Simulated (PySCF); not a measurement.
Simulated C 1s region for `CCCC[O-]`, binding energy against the vacuum level.

Every computed line was given a Gaussian of 0.6 eV full width at half maximum and an area set by the number of equivalent atoms; the highest printed point is 100. Theory: delta-SCF UKS SCAN, pcX-2 on the ionised atom, pcseg-1 elsewhere, spin-free X2C in PySCF 2.14.0.

binding energy (eV), intensity and a bar:
```
    284.0          0 
    284.1          1 
    284.2          3 #
    284.3          7 ##
    284.4         16 #####
    284.5         31 #########
    284.6         50 ###############
    284.7         70 #####################
    284.8         84 #########################
    284.9         88 ##########################
    285.0         80 ########################
    285.1         68 ####################
    285.2         59 ##################
    285.3         60 ##################
    285.4         70 #####################
    285.5         85 #########################
    285.6         95 #############################
    285.7         99 ##############################
    285.8         99 ##############################
    285.9         98 #############################
    286.0         99 ##############################
    286.1        100 ##############################
    286.2         96 #############################
    286.3         88 ##########################
    286.4         79 ########################
    286.5         75 ######################
    286.6         78 #######################
    286.7         86 ##########################
    286.8         90 ###########################
    286.9         85 #########################
    287.0         69 #####################
    287.1         49 ###############
    287.2         30 #########
    287.3         16 #####
    287.4          7 ##
    287.5          3 #
    287.6          1 
    287.7          0
```

Count the maxima, the lines and the sites behind this envelope.

The curve has 4 maxima (at 284.9, 285.7, 286.1 and 286.8 eV). Under it lie 4 lines from 4 inequivalent carbon sites.

Decompose the envelope and assign each component. Numbering: `[CH3:1][CH2:2][CH2:3][CH2:4][O-:5]`.

| position (eV) | relative area | line | atoms | environment |
| --- | --- | --- | --- | --- |
| 284.87 | 1 | C 1s | C3 | chain CH2 carbon |
| 285.62 | 1 | C 1s | C4 | sp3 carbon bound to oxygen |
| 286.16 | 1 | C 1s | C2 | chain CH2 carbon |
| 286.83 | 1 | C 1s | C1 | methyl carbon |

The listed C 1s values span 1.96 eV, from C3 (bonded to 2 C and 2 H) to C1 (bonded to C and 3 H). The widest gap between neighbouring values is 0.75 eV, between 284.87 and 285.62 eV.

No satellites, vibrations or lifetime broadening are included. The species carries charge -1, so core ionisation leaves a neutral species. The basis sets have no added diffuse functions. One conformer (not necessarily the lowest) at the GFN2-xTB geometry, without solvent, vibrations or thermal averaging.

The values belong to the conformer `[CH3:1][CH2:2][CH2:3][CH2:4][O-:5]`: C1–C2–C3–C4 180°, C2–C3–C4–O5 180°.

Time and hardware: the PySCF run behind this (14 atoms in its input) took 59 s on one thread (processor not recorded).
